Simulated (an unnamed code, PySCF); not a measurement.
System: sum formula HBO2F (charge 0, doublet). It need not be the lowest isomer of its formula. SMILES: [O]B(O)F
Geometry from a B3LYP-D3(BJ)/def2-TZVP (unnamed code) optimisation:
```
B
F 1 1.3268
O 1 1.3563 2 119.97
H 3 0.9629 1 115.93 2 180.00
O 1 1.3643 2 119.01 3 -180.00
```
Charge 0, spin multiplicity 2.


Wanted: enthalpy of formation at 298 K (from the atomisation energy, B3LYP-D3(BJ)/def2-TZVP harmonic zero-point and thermal terms from the unnamed code, and the atoms' enthalpies of formation in the G2/97 table, which holds older values for B and Si; no spin-orbit terms, and no core term in the frozen-core levels), in kcal/mol. Correlated levels leave the core frozen unless marked. UHF or UKS for open shells. No spin-orbit coupling. No relativistic terms. The coupled-cluster limit lacks core correlation, which all-electron functionals hold. Basis-set limits of correlation are two-point, X^-3; Hartree-Fock from the larger set (for Q and 5 zeta extrapolated as (X+1)exp(-9√X)).

```csv
level,program,enthalpy of formation at 298 K (kcal/mol),minus last row
HF/6-31G*,unnamed code,-37.6,143.1
HF/cc-pVDZ,unnamed code,-27.2,153.5
HF/cc-pV5Z,unnamed code,-43.2,137.5
PBE-D4/def2-TZVPD,unnamed code + dftd4,-200.7,-20.0
BLYP-D3(BJ)/def2-TZVPD,unnamed code + dftd3,-187.5,-6.8
r2SCAN-D4/def2-TZVPD,unnamed code + dftd4,-189.5,-8.8
PBE0/STO-3G,unnamed code,-203.2,-22.5
PBE0-D3(BJ)/def2-TZVPD,unnamed code + dftd3,-181.3,-0.6
PBE0/def2-TZVPD,unnamed code,-180.3,0.4
BHLYP-D4/def2-TZVPD,unnamed code + dftd4,-157.5,23.2
M06-2X/def2-TZVPD,PySCF,-187.7,-7.0
HSE06/def2-TZVPD,unnamed code,-181.0,-0.3
B2GP-PLYP-D3(BJ)/def2-TZVPD,unnamed code + dftd3,-177.1,3.6
"MP2/CBS(cc-pVTZ,cc-pVQZ)",unnamed code,-203.2,-22.5
RI-MP2/aug-cc-pVTZ,unnamed code,-190.9,-10.2
SCS-MP2/6-31G,unnamed code,-84.7,96.0
SCS-MP2/aug-cc-pVTZ,unnamed code,-179.8,0.9
CCSD/aug-cc-pVTZ,unnamed code,-159.6,21.1
CCSD/cc-pV5Z,unnamed code,-168.1,12.6
CCSD(T)/STO-3G,unnamed code,-96.6,84.1
"CCSD(T)/CBS(cc-pVQZ,cc-pV5Z)",unnamed code,-180.7,0.0
```
